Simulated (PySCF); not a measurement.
Atom-mapped SMILES (the numbers label the heavy atoms): `[CH3:1][n:2]1[cH:3][cH:4][cH:5][cH:6]1`; H(Xn) means a hydrogen on atom n.

Geometry: PBE0-D3(BJ)/def2-SVP; GIAO absolute shieldings from PySCF 2.14.0 with density-fitted response routines, gas phase, non-relativistic, averaged over equivalent atoms.

At PBE0/cc-pVDZ (119 basis functions, 9 s wall time on 1 thread of an Arm Neoverse V1, shared host):
| atoms | σ (ppm) |
| --- | --- |
| C3/C6 | 78.5 |
| C4/C5 | 88.0 |
| C1 | 161.2 |
| N2 | 110.3 |
| H(C3)/H(C6) | 24.95 |
| H(C4)/H(C5) | 25.21 |
| H(C1) | 27.90 |

Problem. Predict the values at BP86/pcSseg-1 on the same geometry.

Solution. 
```csv
atoms,σ at BP86/pcSseg-1,change
C3/C6,58.5,-20.0
C4/C5,67.1,-20.9
C1,142.7,-18.5
N2,85.6,-24.7
H(C3)/H(C6),24.92,-0.03
H(C4)/H(C5),25.12,-0.09
H(C1),27.73,-0.17
```

The largest change is at N2 (pyrrole-type ring nitrogen). Cost: 137 basis functions, 17 s wall time on 1 thread of an x86-64 server CPU, shared host. The order of the carbon signals is the same at both levels.
